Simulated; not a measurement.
TlSe (I4/mcm, No. 140) was calculated with RPBE (PAW).

Numerical settings: plane-wave cutoff 520 eV, scalar-relativistic PAW data made under PBE.

Computed at the level's own relaxed cell.

**Question.** Give the computed equilibrium volume per atom, equilibrium lattice constant a and c axis length.

**Answer.** 
- equilibrium volume per atom = 36.58 Å³/atom
- equilibrium lattice constant a = 10.146 Å
- c axis length = 5.686 Å

Note: the cell is over a tenth larger than the published one: the level's own overestimate first of all, though another phase or state, or a fault of the published cell, is possible; the bulk modulus comes from volumes at which shape and atoms were relaxed.

Spin–orbit coupling is not included; it can shift volumes and moduli of such heavy elements.
